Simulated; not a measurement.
A made-up structure of C₂H₃OS (charge +1), singlet:

```
7
angstrom
O 0.5564 -0.2748 0.8931
C -0.3253 -0.3619 -0.0336
C -1.4691 -0.7110 -0.4818
S 1.1140 0.6539 -0.5447
H -1.5508 -0.7368 -1.5384
H 0.9317 -0.4683 1.7663
H 0.6943 1.9183 -0.2477
```

It is relaxed with PBE-D4/def2-SVP and then PBE0-D4/def2-TZVP. Atoms count as bonded within 1.22 times the sum of their covalent radii (H–H: 0.88 Å). The end point is not checked to be a true minimum.

Q: Does its bonding change? (A judgement: the text doesn't fix the answer.)

A: Computed: Yes. Formed: C3–S4; broken: O1–S4.

Where it ends: The first stage lowers the energy by 5.84 eV in 23 steps. It ends as C₂H₃OS ([OH][C]1[CH][SH]1), total charge +1:
O1  (0.020, -0.585, 1.570)
C2  (-0.086, -0.327, 0.324)
C3  (-0.740, -0.278, -0.778)
S4  (0.857, 0.521, -1.002)
H5  (-1.581, -0.484, -1.421)
H6  (0.929, -0.660, 1.900)
H7  (0.553, 1.833, -0.780)
(Å)

Labels in which every atom is bracketed show which atoms are joined, not bond orders.

For scale, one of the runs: PBE0-D4/def2-TZVP relaxation, 148 basis functions, launched by `dft run in.yaml --threads 2 --pin off --events-out ev --progress --plain --max-ram 4352MiB`. Hardware: 2 CPU threads of an Arm Neoverse V2, shared host. Wall time about 40 s.
